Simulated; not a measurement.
Input file for the program: R-wB97X-V/def2-TZVPPD on CH4 (SMILES C) with ghost functions. Files ending in .json are basis or fitting sets from the Basis Set Exchange.

Input:
```yaml
crystal:
  periodic: [false, false, false]
  atoms:
    - {symbol: C, position_ang: [0.13631089, 0.14782572, -0.19393894]}
    - {symbol: H, position_ang: [-0.86372106, 0.55475764, -0.04579590]}
    - {symbol: H, position_ang: [0.82235242, 0.58571681, 0.52953990]}
    - {symbol: H, position_ang: [0.11510911, -0.93379335, -0.06693690]}
    - {symbol: H, position_ang: [0.47309810, 0.38527346, -1.20189512]}
basis:
  gaussian:
    orbitals: def2-TZVPPD.json
    ghost_atoms:
      - {symbol: C, position_ang: [-0.71125908, -0.22275921, 3.08357667]}
      - {symbol: O, position_ang: [0.26033522, -0.12736014, 3.77950468]}
      - {symbol: H, position_ang: [-1.03030176, -1.18913322, 2.64782842]}
      - {symbol: H, position_ang: [-1.34528253, 0.65055817, 2.83641514]}
hamiltonian:
  xc: {name: wB97X-V}
scf: {lower_state_search: off}
```

The head of its log:

```
WARN dft: RAYON_NUM_THREADS=1 ignored (pool sized by the plan → 1); use --threads N
Functional definition: wB97X-V
these checks for a lower state are left out or cut short: stability, starts, cluster_reference, orbital_swaps, neighbouring_geometries, increment
integrals: 0.11 GiB planned
852 factors; their error is unknown
integrals: 0.14 GiB planned
300 factors; integrals over basis functions are off by at most 4.1e-5 eV
mean field: 1.06 GiB planned
mean field evaluation 1: about -1100.5132 eV, gradient 3.1e1 eV
mean field evaluation 2: about -1101.6135 eV, gradient 2.0e1 eV
```

Q: Give the final energy of this run.

A: -40.5166 hartree.
